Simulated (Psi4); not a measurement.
# One shape, several levels: HSClO2 (SMILES O=[SH](=O)Cl)

We compute a comparison of 3 runs (HF/def2-SVP, PBE0/def2-SVP, CCSD(T)/6-31G) of HSClO2. 

Program for the calculation: Psi4 1.11.

1 further run of the same task is left out (set aside as unsound or not needed).

## Step 1: The system as given

HSClO2 has 5 atoms, charge 0, and is taken as a singlet. As SMILES, `O=[SH](=O)Cl`. The coordinates come from a GFN2-xTB relaxation.

Bond lengths: O1–S2 1.420 Å, S2–O3 1.420 Å, S2–Cl4 2.041 Å, S2–H5 1.399 Å. Angles: O1–S2–O3 121.1°, O1–S2–Cl4 109.2°, O3–S2–Cl4 109.1°, O1–S2–H5 107.8°, O3–S2–H5 107.8°, Cl4–S2–H5 99.9°.

## Step 2: Energy and gradient at HF/def2-SVP (run 1)

clho2s.dat reads:

```
memory 1.6 GB

molecule geom {
  0 1
  O      0.148470    -1.060370     1.066830
  S      0.154100    -0.104110     0.017010
  O      0.880580    -0.334830    -1.181260
  Cl    -1.770220     0.385150    -0.453590
  H      0.587070     1.114160     0.551020
  symmetry c1
}

set {
  reference     rhf
  puream        true
  e_convergence 1e-09
  d_convergence 1e-08
  scf_type      pk
}

energy_value, wavefunction = gradient("scf/def2-SVP", return_wfn=True)
oeprop(wavefunction, "LOWDIN_CHARGES", "QUADRUPOLE", "MAYER_INDICES", title="SCF")
```

The run is started by

```
$ psi4 -i clho2s.dat -o clho2s.out -n 1
```

clho2s.out:

```text
[...]
  Running in c1 symmetry.
[...]
  Nuclear repulsion =  243.413549884226597
[...]
  Multiplicity = 1
[...]
  Nalpha       = 25
  Nbeta        = 25
[...]
    Number of basis functions: 69
[...]
   @RHF iter   1: -1006.59989831165603    4.88651e-01   1.02564e-02 DIIS/ADIIS
[...]
   @RHF iter  12: -1006.81666026295147   -1.59162e-12   4.15851e-09 DIIS
[...]
    Orbital Energies [Eh]
    ---------------------
    Doubly Occupied:
       1A   -104.850542     2A    -92.233635     3A    -20.588889
       4A    -20.588742     5A    -10.615422     6A     -9.236687
       7A     -8.090212     8A     -8.086049     9A     -8.085948
      10A     -6.927691    11A     -6.927189    12A     -6.925391
      13A     -1.512608    14A     -1.388054    15A     -1.169644
      16A     -0.918292    17A     -0.759184    18A     -0.719682
      19A     -0.684733    20A     -0.564351    21A     -0.555107
      22A     -0.536666    23A     -0.515458    24A     -0.501132
      25A     -0.490025
[...]
  @RHF Final Energy: -1006.81666026295147
   => Energetics <=
    Nuclear Repulsion Energy =            243.4135498842265974
    One-Electron Energy =               -1873.5177522769413372
    Two-Electron Energy =                 623.2875421297633238
    Total Energy =                      -1006.8166602629514728
[...]
  -Total Gradient:
     Atom            X                  Y                   Z
    ------   -----------------  -----------------  -----------------
       1        0.007191443557    -0.007916599314     0.008227571861
       2       -0.029510655982    -0.010560750719    -0.012733645493
       3        0.011677851922    -0.003368935746    -0.005866743398
       4       -0.005056378190    -0.000009814451    -0.001754585873
       5        0.015697738700     0.021856100237     0.012127402904
[...]
```

It took 4.8 s on 1 thread of Intel Xeon Platinum 8259CL at 2.50GHz (Skylake/Cascade Lake), shared host; peak memory 0.23 GiB.

## Step 3: Energy and gradient at PBE0/def2-SVP (run 2)

input.in reads:

```
memory 1.6 GB

molecule system {
  0 1
  O
  S 1 1.420066
  O 2 1.420161 1 121.0909
  Cl 2 2.040551 1 109.16041 3 127.84252
  H 2 1.398861 1 107.78638 3 -124.5974
  symmetry c1
}

set {
  reference            rks
  puream               true
  e_convergence        1e-09
  d_convergence        1e-08
  scf_type             pk
  dft_radial_points    99
  dft_spherical_points 590
}

E, wfn = gradient('pbe0/def2-SVP', return_wfn=True)
oeprop(wfn, 'DIPOLE', 'MULLIKEN_CHARGES', 'LOWDIN_CHARGES')
```

The run is started by

```
$ psi4 -i input.in -o input.out -n 1
```

input.out:

```text
[...]
  Running in c1 symmetry.
[...]
  Nuclear repulsion =  243.413503048689506
[...]
  Multiplicity = 1
[...]
  Nalpha       = 25
  Nbeta        = 25
[...]
    Number of basis functions: 69
[...]
   @RKS iter   1: -1008.24508519616211    6.65712e-01   1.20393e-02 DIIS/ADIIS
[...]
   @RKS iter  12: -1008.51419698639165   -7.95808e-13   4.27505e-09 DIIS
[...]
  @RKS Final Energy: -1008.51419698639165
   => Energetics <=
    Nuclear Repulsion Energy =            243.4135030486895062
    One-Electron Energy =               -1874.6333468706559415
    Two-Electron Energy =                 676.4968532432382062
    DFT Exchange-Correlation Energy =     -53.7912064076635374
    Empirical Dispersion Energy =           0.0000000000000000
    VV10 Nonlocal Energy =                  0.0000000000000000
    Total Energy =                      -1008.5141969863916529
[...]
  -Total Gradient:
     Atom            X                  Y                   Z
    ------   -----------------  -----------------  -----------------
       1       -0.004156393521    -0.005839243598     0.032135141564
       2        0.026364780161    -0.013470761313    -0.007895577441
       3       -0.004083849615     0.024452211137    -0.021451358339
       4       -0.004964129332    -0.006326077065    -0.003488744570
       5       -0.013197219649     0.001165564921     0.000691600694
[...]
```

Run time: 14 s. Hardware: 1 thread of Intel Xeon Platinum 8259CL at 2.50GHz (Skylake/Cascade Lake), shared host; peak memory 0.7 GiB.

## Step 4: The energy at CCSD(T)/6-31G (run 3)

clho2s.xyz reads:

```xyz
5
ClHO2S
O      0.148470    -1.060370     1.066830
S      0.154100    -0.104110     0.017010
O      0.880580    -0.334830    -1.181260
Cl    -1.770220     0.385150    -0.453590
H      0.587070     1.114160     0.551020
```

clho2s_ase.py reads:

```python
import numpy as np
from ase.calculators.psi4 import Psi4
from ase.io import read

mol = read('clho2s.xyz')
calc = Psi4(atoms=mol, method='ccsd(t)', basis='6-31G', memory='1600MB', num_threads=1, charge=0, multiplicity=1, label='psi4-calc')
calc.psi4.set_options({'puream': True, 'e_convergence': 1e-09, 'd_convergence': 1e-08, 'scf_type': 'pk', 'num_frozen_docc': 12})
mol.calc = calc

print(f'energy: {mol.get_potential_energy():.6f} eV')
```

The run is started by

```
$ python clho2s_ase.py
```

psi4-calc.dat:

```text
[...]
  Running in c1 symmetry.
[...]
  Nuclear repulsion =  243.413549884226597
[...]
  Multiplicity = 1
[...]
  Nalpha       = 25
  Nbeta        = 25
[...]
    Number of basis functions: 46
[...]
   @RHF iter   1: -1006.54900377784884    8.74999e-01   1.50557e-02 DIIS/ADIIS
[...]
   @RHF iter  13: -1006.81333754114462   -1.81899e-12   3.80997e-09 DIIS
[...]
  @RHF Final Energy: -1006.81333754114462
   => Energetics <=
    Nuclear Repulsion Energy =            243.4135498842265974
    One-Electron Energy =               -1871.7701214361995881
    Two-Electron Energy =                 621.5432340108284279
    Total Energy =                      -1006.8133375411446195
[...]
 Multipole Moments:
 ------------------------------------------------------------------------------------
     Multipole            Electronic (a.u.)      Nuclear  (a.u.)        Total (a.u.)
 ------------------------------------------------------------------------------------
 L = 1.  Multiply by 2.5417464519 to convert [e a0] to [Debye]
 Dipole X            :         -2.3087676            2.2030738           -0.1056938
 Dipole Y            :          0.7613430            0.6888796            1.4502226
 Dipole Z            :         -0.5065051            0.9413303            0.4348252
 Magnitude           :                                                    1.5176922
[...]
      * MP2 total energy                      = -1007.196142187550095
[...]
      * CCSD total energy                     = -1007.198918886656543
[...]
      * CCSD(T) total energy                  = -1007.212627203716124
```

Standard output:

```text
energy: -27407.651607 eV
```

It took 8.1 s on 1 thread of Intel Xeon Platinum 8259CL at 2.50GHz (Skylake/Cascade Lake), shared host; peak memory 0.21 GiB.

## Step 5: All runs side by side

```
run          level         integration grid      task   energy (Eh)  dipole moment (D)  HOMO energy (eV)  LUMO energy (eV)  wall time
  1    HF/def2-SVP                        –  gradient  -1006.816660               3.24            -13.33              1.90      4.8 s
  2  PBE0/def2-SVP  99 radial × 590 angular  gradient  -1008.514197               2.61             -9.37             -1.85       14 s
  3  CCSD(T)/6-31G                        –    energy  -1007.212627                  –            -13.50              0.30      8.1 s
```

## Step 6: Summary of results

| quantity | value |
| --- | --- |
| run 3: total energy | -1007.21263 Eh |
| run 3: HOMO energy (Hartree–Fock orbitals) | -13.50 eV |
| run 3: LUMO energy (Hartree–Fock orbitals) | 0.30 eV |
| run 3: HOMO–LUMO gap (Hartree–Fock orbitals) | 13.80 eV |
| run 3: correlation energy (12 core orbitals frozen) | -399.3 mEh |
| run 3: (T) correction | -13.71 mEh |
| run 3: T1 diagnostic | 0.022 |

All runs together took 27 s, the longest 14 s.
